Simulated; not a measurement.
`CC(O)(O)C=O` + H₂S → `CC(O)(O)S` + `C=O`  (substitution at a C–C bond)

Gas-phase electronic energies from the program, PBE0-D4/def2-TZVP geometries. CBS: MP2 limit from def2 TZ/QZ plus the TZ coupled-cluster correction, frozen cores. This one scheme is used for every species. DFT in def2-TZVPP. B3LYP here is the variant with VWN-RPA as its local correlation; programs differ in this. One conformer a species, not always the lowest.

```
             level  ΔE (kJ/mol)  difference from CCSD(T)/CBS
            PBE-D4         47.7                          1.0
            B97M-V         50.1                          3.4
               PBE         48.7                          2.0
            r2SCAN         50.8                          4.1
             B3LYP         48.7                          2.0
             BHLYP         51.5                          4.8
RPA@PBE/def2-TZVPP         44.7                         -2.0
       HF/def2-SVP         56.9                         10.2
      MP2/def2-SVP         49.4                          2.7
  CCSD(T)/def2-SVP         50.7                          4.0
SCS-MP2/def2-TZVPP         44.6                         -2.1
CCSD(T)/def2-TZVPP         49.1                          2.4
     HF/def2-QZVPP         51.0                          4.3
    MP2/def2-QZVPP         44.6                         -2.1
     MP2/CBS(def2)         43.6                         -3.1
    CCSD/CBS(def2)         47.6                          0.9
       CCSD(T)/CBS         46.7                            0
```

Largest T1 diagnostic among the species: 0.015.

From BLYP to BHLYP (50 % exact exchange), in def2-TZVPP and without D4, ΔE moves by +5.0 kJ/mol. Leaving LDA and LC-ωPBE aside and taking each functional with its dispersion term where it has one, the values, not all of them listed here, spread over 8.6 kJ/mol, from revPBE-D4 to CAM-B3LYP-D4. LDA lies +11.9 kJ/mol from PBE without D4.

CCSD(T)/CBS has its own doubt, a few kJ/mol and more with outer-core shells, so smaller differences from it don't rank the levels.

Wall times of runs on species here (3 to 12 atoms): revPBE-D4/def2-TZVPP single point (4 runs), 0.15 to 2.2 s each on 2 to 4 threads; PBE0-D4/def2-TZVPP single point (4 runs), 0.25 to 3.2 s each on 2 to 4 threads; LC-wPBE/def2-TZVPP single point (2 runs), 2.6 to 2.8 s each on 4 threads; B97M-V/def2-TZVPP single point (4 runs), 0.55 to 10 s each on 2 to 4 threads; MP2/def2-QZVPP single point (2 runs), 23 to 34 s each on 4 threads; CCSD(T)/def2-TZVPP single point (4 runs), 0.3 s to 5.5 min each on 2 to 4 threads. They ran on Arm Neoverse V1 or Arm Neoverse V2 (where recorded). Some hosts were shared with other jobs. The program was a development build.
